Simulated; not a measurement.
in.yaml

```yaml
crystal:
  periodic: [false, false, false]
  atoms:
    - {symbol: N, position_ang: [0.000000, 0.000000, 0.000000]}
    - {symbol: O, position_ang: [0.000000, 0.000000, 1.668000]}
basis:
  gaussian: {orbitals: 6-31G}
total_charge: 1
magnetization: {spin_polarized: true, initial_magnetization: 0}
correlation: {method: bccd_t, electrons: all}
output: {forces: true}
```

```sh
$ dft run in.yaml --threads 1 --pin off --events-out ev --progress --plain --max-ram 2393MiB
```

Q: Roughly how long does this take on 1 thread of Arm Neoverse V2, shared host, and how much host memory?

A: 1.2 s wall and 0.16 GiB.

```
208 factors; integrals over basis functions are off by at most 9.7e-5 eV
mean field evaluation 1: about -3471.4980 eV, gradient 6.6e1 eV
mean field evaluation 2: about -3471.5038 eV, gradient 6.6e1 eV
mean field evaluation 4: about -3492.2214 eV, gradient 2.3e1 eV
mean field evaluation 8: about -3495.2637 eV, gradient 3.4e0 eV
mean field evaluation 16: about -3495.3252 eV, gradient 3.7e-3 eV
mean field evaluation 32: about -3495.4220 eV, gradient 2.0e0 eV
mean field evaluation 64: about -3499.6807 eV, gradient 7.5e0 eV
mean field evaluation 96: about -3495.3252 eV, gradient 7.8e-6 eV
mean field evaluation 128: about -3498.4167 eV, gradient 5.8e0 eV
mean field evaluation 160: about -3500.7645 eV, gradient 7.6e0 eV
...
cycle  13  -3.67067029 eV  change    2.8e-4 eV  update   1.1e-4
cycle  14  -3.67107516 eV  change   -4.0e-4 eV  update   7.4e-5
cycle  15  -3.67137813 eV  change   -3.0e-4 eV  update   4.3e-5
cycle  16  -3.67147353 eV  change   -9.5e-5 eV  update   2.3e-5
cycle  17  -3.67147094 eV  change    2.6e-6 eV  update   1.5e-5
cycle  18  -3.67150399 eV  change   -3.3e-5 eV  update   1.1e-5
cycle  19  -3.67153216 eV  change   -2.8e-5 eV  update   7.2e-6
cycle  20  -3.67154503 eV  change   -1.3e-5 eV  update   4.1e-6
cycle  21  -3.67155521 eV  change   -1.0e-5 eV  update   2.4e-6
cycle  22  -3.67155955 eV  change   -4.3e-6 eV  update   1.2e-6
perturbative correction -0.55146740 eV, -0.0202660533 hartree
WARN: the results are in doubt because among natural orbitals full CI differs from the method by -0.299 eV
the calculation of the forces begins
Total energy: -3507.24006945 eV, -128.8886952595 hartree
Atom 0 at     0.000000     0.000000     0.000000 Å, force    -0.000000    -0.000000     5.362248 eV/Å
Atom 1 at     0.000000     0.000000     1.668000 Å, force     0.000000    -0.000000    -5.362249 eV/Å
Dipole moment:     0.000000    -0.000000    -0.135745 e Å
In doubt: among natural orbitals full CI differs from the method by -0.299 eV
```

Forces (eV/Å):
```
N    0.000  0.000  5.362
O    0.000  0.000 -5.362
```
